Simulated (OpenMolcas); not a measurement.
# AlH3Cl− (SMILES [AlH3-][Cl]): HF/STO-3G

We compute a single-point energy of AlH3Cl−. 

Program for the calculation: OpenMolcas 26.06.

### 1 The system as given

AlH3Cl− has 5 atoms, charge -1, and is taken as a singlet. As SMILES, `[AlH3-][Cl]`. The Al1–H4 distance was set to 2.010 Å, away from the relaxed value.

Bond lengths: Al1–Cl2 2.098 Å, Al1–H3 1.609 Å, Al1–H5 1.608 Å. Angles: Cl2–Al1–H3 107.0°, Cl2–Al1–H5 107.1°, H3–Al1–H5 111.7°.

### 2 The energy at HF/STO-3G

step1.inp

```
* AlClH3 Hartree-Fock

&GATEWAY
 BasLib
 $CurrDir
 Coord
 5
 angstrom
 Al       0.176491       0.276027       0.201423
 Cl      -1.495389       0.274357       1.468173
 H        0.293421       1.754957      -0.420267
 H       -0.160190      -1.106410      -1.218300
 H        1.454991      -0.093073       1.104653
 Basis
 STO-3G
 Group
 NoSym

&SEWARD

&SCF
 Charge
 -1
 PrOrbitals
 1 1
```

The basis set STO-3G is read from a file made from the Basis Set Exchange's data (not shown).

The run is started by

```console
$ export MOLCAS_MEM=1860
$ pymolcas step1.inp > step1.log
```

Standard output:

```text
--- Start Module: gateway ---
[...]
--- Stop Module: gateway /rc=_RC_ALL_IS_WELL_ ---
--- Start Module: seward ---
[...]
      Basis functions           21
--- Stop Module: seward /rc=_RC_ALL_IS_WELL_ ---
--- Start Module: scf ---
[...]
       Convergence after   9 Iterations
[...]
::    Total SCF energy                               -695.2469890978
[...]
      Total spin, S                                     0.0000000000
[...]
      Total electronic charge=   34.000000
      Total            charge=   -1.000000
[...]
      Dipole Moment (debye):
      Origin of the operator (angstrom)=   -0.7069    0.2709    0.8655
                   X= -1.1308E+00               Y=  8.5698E-01               Z=  1.9076E+00           Total=  2.3774E+00
      Center of Charge (angstrom)
[...]
--- Stop Module: scf /rc=_RC_ALL_IS_WELL_ ---
[...]
```

It took 1.4 s on 1 thread of Arm Neoverse V2, shared host; peak memory 0.37 GiB.

### 3 What came out

At HF/STO-3G:

| quantity | value |
| --- | --- |
| total energy | -695.24699 Eh |
| HOMO energy | -0.93 eV |
| LUMO energy | 17.06 eV |
| HOMO–LUMO gap (to an unbound level, set by the basis) | 17.99 eV |
